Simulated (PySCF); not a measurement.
One of the candidates below gave these computed data.

* Polarisability: 59.7 au [CAM-B3LYP/def2-SVPD]
* Rotational structure: rotational constants A, B, C: 9.045, 3.756, 2.700 GHz [PBE0-D3(BJ)/def2-SVP]
* UV, first state: lowest singlet excitation: 6.59 eV (188 nm, f = 0.112) [TDDFT CAM-B3LYP/def2-SVPD]
* Dipole: 2.42 D [CAM-B3LYP/def2-SVPD]

Gas-phase values; electronic properties from PySCF, density fitting. Levels stand in brackets. Isolated species at its PBE0-D3(BJ)/def2-SVP geometry, gas phase.

Question: Which candidate is it?
A. `Cc1ncc[nH]1`
B. `Cn1cccn1`
C. `Cc1cnc[nH]1`

Answer: B. It is `Cn1cccn1`. Numbering: `[CH3:1][n:2]1[cH:3][cH:4][cH:5][n:6]1`. Its formula, C4H6N2, gives 3 degrees of unsaturation: 1 ring and 2 π bonds in the structure found (Kekulé form). By its constants the optimised geometry is an asymmetric top.

The others, at the same levels:
- `Cc1ncc[nH]1` fails: its computed lowest singlet excitation is 5.94 eV (209 nm, f = 0.006) (against 6.59 eV) and dipole moment is 3.69 D (against 2.42 D).
- `Cc1cnc[nH]1` fails: its computed lowest singlet excitation is 5.92 eV (210 nm, f = 0.001) (against 6.59 eV), smallest rotational constant is 2.564 GHz (against 2.700 GHz) and dipole moment is 4.06 D (against 2.42 D).

Wall times with 12 atoms in the input: TDDFT CAM-B3LYP/def2-SVPD (3 runs), 22 to 44 s each; PBE0-D3(BJ)/def2-SVP geometry optimisation (2 runs), 56 to 70 s each. They ran on one thread of Arm Neoverse V1 (where recorded). Each time covers all that its run computed. Some hosts were shared, so the times are rough.
